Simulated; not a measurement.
Trial structure: [fluorine]+, multiplicity 4.

```xyz
2

F      0.7159    -0.0385     0.0122
F     -0.7159     0.0385    -0.0122
```
Charge +1, spin multiplicity 4.

### Question
What does the optimisation end at, by PBE/6-31G, unrestricted as run?

### Answer
After 5 energy evaluations the energy has fallen by 27.0 kcal/mol and it ends as a unit of F + F held by a long F1···F2 bond of 1.73 Å (total charge +1). Against the intended bonding: No longer counted as bonds: F1–F2 (1.43 → 1.73 Å). The end point (D∞h): minimum.

Final geometry:
```xyz
2

F      0.8638    -0.0465     0.0147
F     -0.8638     0.0465    -0.0147
```

At this level the state lies 9.22 kcal/mol above the end found at multiplicity 2. At the end point <S²> = 3.75. Which piece holds the charge and spin is not read from the run. Bonds are judged by distance (1.2 times the sum of covalent radii, 1.32 for bridging hydrogen, 1.5 where pieces are held stiffly; atoms across a flat four-ring of two O, N, S or halogen bridges, and doubly bridged s-block atoms, are not joined).

The first relaxation and Hessian took roughly 2.3 core-seconds.
